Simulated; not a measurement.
Molecular dynamics of C$_{4}$H$_{7}$NO

Input file:

```yaml
crystal:
  periodic: [false, false, false]
  atoms:
    - { symbol: C, position_ang: [-0.387422, -1.4405, 0.79772] }
    - { symbol: C, position_ang: [0.503682, -0.171447, 0.545231] }
    - { symbol: C, position_ang: [0.937812, -0.050339, -0.935727] }
    - { symbol: "N", position_ang: [0.390947, 0.940189, -1.603859] }
    - { symbol: C, position_ang: [-0.511568, 1.62458, -0.558727] }
    - { symbol: O, position_ang: [-0.23309, 1.089754, 0.791315] }
    - { symbol: H, position_ang: [-1.247821, -1.451877, 0.112028] }
    - { symbol: H, position_ang: [0.206427, -2.354101, 0.639948] }
    - { symbol: H, position_ang: [-0.75836, -1.432948, 1.833798] }
    - { symbol: H, position_ang: [1.37853, -0.204996, 1.235942] }
    - { symbol: H, position_ang: [1.634799, -0.758027, -1.414645] }
    - { symbol: H, position_ang: [-0.319924, 2.722475, -0.560178] }
    - { symbol: H, position_ang: [-1.57341, 1.452438, -0.868149] }
basis:
  gaussian: { orbitals: STO-3G }
hamiltonian:
  xc: b3lyp
  dispersion: d4
md:
  timestep: 0.25
  n_steps: 600
  ensemble: nvt_langevin
  temperature: 300.0
  initial_velocities: maxwell_boltzmann
  seed: 746701
  friction: 0.05
  masses: [{ species: H, mass: 2.014 }]
scf:
  lower_state_search: "off"
```

Command:

```bash
$ dft run input.yaml --threads 1 --pin off --max-ram 2048MiB --backend cpu --events-out ev --progress --plain --runs-dir out
```

It starts from a relaxed structure.

Output, in part (step lines, the closing report, with atoms numbered from 0):

```
md step     0: t =     0.00 fs  T =   276.9 K  F+E_penalty+E_count = -7699.55129218 eV  E_kin = 0.465336 eV  (15 SCF iters)
md step     1: t =     0.25 fs  T =   268.0 K  F+E_penalty+E_count = -7699.54975836 eV  E_kin = 0.450328 eV  (14 SCF iters)
md step     2: t =     0.50 fs  T =   275.9 K  F+E_penalty+E_count = -7699.54516586 eV  E_kin = 0.463594 eV  (14 SCF iters)
md step     3: t =     0.75 fs  T =   263.8 K  F+E_penalty+E_count = -7699.53756866 eV  E_kin = 0.443330 eV  (13 SCF iters)
md step     4: t =     1.00 fs  T =   282.5 K  F+E_penalty+E_count = -7699.52688170 eV  E_kin = 0.474677 eV  (13 SCF iters)
md step     5: t =     1.25 fs  T =   277.7 K  F+E_penalty+E_count = -7699.51297921 eV  E_kin = 0.466659 eV  (13 SCF iters)
md step     6: t =     1.50 fs  T =   269.7 K  F+E_penalty+E_count = -7699.49629168 eV  E_kin = 0.453250 eV  (13 SCF iters)
md step     7: t =     1.75 fs  T =   244.6 K  F+E_penalty+E_count = -7699.47792279 eV  E_kin = 0.410966 eV  (13 SCF iters)
[... lines left out ...]
md step   597: t =   149.25 fs  T =   260.3 K  F+E_penalty+E_count = -7698.89495385 eV  E_kin = 0.437344 eV  (13 SCF iters)
md step   598: t =   149.50 fs  T =   258.0 K  F+E_penalty+E_count = -7698.89344852 eV  E_kin = 0.433508 eV  (13 SCF iters)
md step   599: t =   149.75 fs  T =   250.3 K  F+E_penalty+E_count = -7698.89303290 eV  E_kin = 0.420583 eV  (13 SCF iters)
md step   600: t =   150.00 fs  T =   249.3 K  F+E_penalty+E_count = -7698.89429236 eV  E_kin = 0.418857 eV  (13 SCF iters)
Total energy: -7698.89448694 eV, -282.9291538969 hartree
Atom 0 at    -0.215566    -1.216929     0.822580 Å, force     2.508552    -3.038119    -0.018436 eV/Å
Atom 1 at     0.432961     0.173674     0.681870 Å, force     0.615633     0.175875    -0.847296 eV/Å
Atom 2 at     0.886020     0.352077    -0.771996 Å, force    -1.572156     1.459863    -1.262672 eV/Å
Atom 3 at     0.138591     1.216712    -1.500537 Å, force     1.425108    -1.080923     1.199485 eV/Å
Atom 4 at    -0.852029     1.797013    -0.442829 Å, force     1.501426     1.305871    -0.380934 eV/Å
Atom 5 at    -0.535363     1.214395     0.849205 Å, force    -1.581588     1.528131     1.545403 eV/Å
Atom 6 at    -1.286253    -1.121332     0.846051 Å, force    -1.033769    -0.253456    -0.222020 eV/Å
Atom 7 at     0.189215    -1.997112     0.053051 Å, force    -1.263295     1.753225     1.029785 eV/Å
Atom 8 at     0.168059    -1.618660     1.778355 Å, force    -0.723233    -0.119810     0.100517 eV/Å
Atom 9 at     1.202151     0.292596     1.481720 Å, force     0.248917     0.105286    -0.375945 eV/Å
Atom 10 at     1.556724    -0.392994    -1.206528 Å, force     0.522681     0.172213    -0.484418 eV/Å
Atom 11 at    -0.824301     2.952614    -0.362549 Å, force     0.427449    -1.364077    -0.194153 eV/Å
Atom 12 at    -1.850471     1.582051    -0.829598 Å, force    -1.075726    -0.644078    -0.089317 eV/Å
Dipole moment:     0.074303    -0.235690     0.159655 e Å
```

The steps, from the saved trajectory:

```tsv
time (fs)	T (K)	potential energy less start (eV)
0.0	277	0.000
5.0	193	0.283
10.0	178	0.498
15.0	363	0.345
20.0	398	0.352
25.0	259	0.570
30.0	385	0.356
35.0	391	0.453
40.0	305	0.439
45.0	393	0.363
50.0	344	0.409
55.0	340	0.336
60.0	282	0.438
65.0	231	0.607
70.0	503	0.304
75.0	403	0.286
80.0	305	0.538
85.0	362	0.380
90.0	317	0.448
95.0	248	0.607
100.0	368	0.452
105.0	363	0.377
110.0	325	0.420
115.0	253	0.511
120.0	364	0.425
125.0	316	0.446
130.0	286	0.520
135.0	198	0.618
140.0	308	0.476
145.0	329	0.431
150.0	249	0.657
```

The run went to its last step. A run of 0.15 ps of so small a system gives no equilibrium averages. Limits of this set-up: minimal basis.

The same pairs are bonded in the first frame and the last. Pairs count as bonded within 1.25 times the sum of covalent radii (0.12 Å more for H–H).

Last frame:

```xyz
13
Properties=species:S:1:pos:R:3
C -0.216 -1.217 0.823
C 0.433 0.174 0.682
C 0.886 0.352 -0.772
N 0.139 1.217 -1.500
C -0.852 1.797 -0.443
O -0.535 1.214 0.849
H -1.286 -1.121 0.846
H 0.189 -1.997 0.053
H 0.168 -1.619 1.778
H 1.202 0.293 1.482
H 1.557 -0.393 -1.206
H -0.824 2.953 -0.362
H -1.851 1.582 -0.830
```

Time of the run: 20 min on 1 thread of Arm Neoverse V1 (shared host), peak memory 0.09 GiB.
